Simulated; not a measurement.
Stretching the S1–S2 bond in S2 (multiplicity 3 held). Energies count from the point at 1.904 Å.


Signs of static correlation in cc-pV(D+d)Z, with CASSCF(12,8), from runs.

| R (Å) | T1 of restricted CCSD | ⟨S²⟩ of UHF | largest double amplitude of restricted CCSD | weight of the CASSCF reference in MRCISD | CASSCF natural occupations |
|---|---|---|---|---|---|
| 1.523 | 0.015 | 2.033 | 0.045 | 0.909 | 2.00 2.00 1.99 1.99 1.99 1.01 1.01 0.02 |
| 1.713 | 0.016 | 2.034 | 0.067 | 0.908 | 2.00 2.00 1.98 1.98 1.98 1.02 1.02 0.03 |
| 1.904 | 0.016 | 2.035 | 0.092 | 0.907 | 2.00 2.00 1.97 1.97 1.97 1.03 1.03 0.04 |
| 2.094 | 0.017 | 2.025 | 0.120 | 0.906 | 2.00 2.00 1.94 1.94 1.94 1.05 1.05 0.06 |
| 2.284 | 0.018 | 2.020 | 0.147 | 0.906 | 2.00 2.00 1.92 1.92 1.91 1.08 1.08 0.09 |
| 2.570 | 0.019 | 2.519 | … | 0.906 | 2.00 2.00 1.85 1.85 1.83 1.15 1.15 0.17 |
| 2.856 | 0.021 | 2.820 | … | 0.906 | 2.00 2.00 1.74 1.74 1.67 1.26 1.26 0.33 |
| 3.331 | 0.023 | 2.978 | 0.289 | 0.907 | 2.00 2.00 1.97 1.97 1.28 1.03 1.03 0.72 |
| 3.807 | 0.024 | 3.030 | 0.432 | 0.908 | 2.00 2.00 2.00 2.00 1.12 1.00 1.00 0.88 |
| 4.378 | 0.024 | 3.030 | 0.596 | 0.908 | 2.00 2.00 1.99 1.99 1.01 1.01 1.01 0.99 |
| 5.140 | 0.023 | 3.030 | 0.709 | 0.908 | 2.00 2.00 2.00 2.00 1.00 1.00 1.00 1.00 |
| 6.092 | 0.023 | 3.030 | 0.758 | 0.908 | 2.00 2.00 2.00 2.00 1.00 1.00 1.00 1.00 |
| 7.615 | 0.023 | 3.030 | 0.780 | 0.908 | 2.00 2.00 2.00 2.00 1.00 1.00 1.00 1.00 |

Question: What belongs in the gaps?

Answer: 
- 2.570, largest double amplitude of restricted CCSD: 0.185
- 2.856, largest double amplitude of restricted CCSD: 0.221

Doubts at one or more of the structures used: a restricted determinant that unrestricted orbitals would lower (RO-CCSD(T)/cc-pV(D+d)Z); other coupled-cluster roots lie near (RO-CCSD(T)/cc-pV(D+d)Z); T1 above 0.05 (U-CCSD(T)/cc-pV(D+d)Z); a spin-contaminated determinant (U-CCSD(T)/cc-pV(D+d)Z); the program's own flag: large difference (U-CCSD(T)/cc-pV(D+d)Z).
